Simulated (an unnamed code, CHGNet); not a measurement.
# How the lattice parameter c of Si (P6₃/mmc, No. 194, 4 atoms in the cell; start mp-165; another form than the element's usual one) moves with the method

No measured value is used here.

```tsv
level (code)	value (Å)
CHGNet 0.3.0	6.309
LDA (unnamed code)	6.290
PBE (unnamed code)	?
PBE-D3(BJ) (unnamed code)	6.313
PBE-D4 (unnamed code)	6.311
r²SCAN+rVV10 (unnamed code)	?
```

Question: Some entries are withheld; supply them.

Answer: 
- PBE (unnamed code), value (Å): 6.365
- r²SCAN+rVV10 (unnamed code), value (Å): 6.334

CHGNet 0.3.0, PBE, PBE-D3(BJ), PBE-D4: the relaxation could not lower the start's symmetry, so the cell can be a saddle point above a distorted one. Cutoffs differ between the levels. The unnamed code's density-functional and Hartree–Fock values are scalar-relativistic unless marked +SOC, with PAW data made under PBE.

Machine-learned potentials (CHGNet 0.3.0) are trained on DFT data: a solid inside that data is no test of them.

A start named mp-… is a Materials Project structure, which need not be a measured phase.
